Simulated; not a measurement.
Pulling on the C1–N2 bond in CN (multiplicity 2 held). Energies count from the point at 1.162 Å.


R- and RO- levels are restricted; in cc, def2 and unpolarised 6-31G sets they are followed outwards from rest. Unrestricted levels (U-) break spin symmetry where that is lower. Curves can end on different states.

Cores are frozen in the correlated methods.

Programs: an electronic-structure code (Gaussian orbitals). Each number belongs to the level named beside it.

Energies in kcal/mol.

```tsv
R (Å)	RO-HF/cc-pVDZ	U-HF/cc-pVDZ	U-MP2/cc-pVDZ	RO-SCS-MP2/cc-pVDZ
0.930	116.2	122.8	133.2	148.4
1.046	16.8	21.7	21.3	34.3
1.162	0.0	0.0	0.0	0.0
1.278	23.2	10.2	24.9	2.0
1.395	62.1	30.0	56.6	17.4
1.569	120.7	57.6	86.9	65.0
1.743	176.1	79.5	117.8	103.7
2.034	240.6	88.8	147.6	208.4
2.324	273.4	87.5	149.0	255.1
2.673	298.8	85.7	148.4	275.7
3.138	321.0	84.9	148.3	280.3
3.719	337.6	84.9	148.5	268.2
4.649	351.6	84.9	148.6	232.5
```

Doubts at one or more of the structures used: a restricted determinant that unrestricted orbitals would lower (RO-HF/cc-pVDZ, RO-SCS-MP2/cc-pVDZ); a spin-contaminated determinant (U-HF/cc-pVDZ, U-MP2/cc-pVDZ).

The program is a quantum-chemistry and plane-wave code.
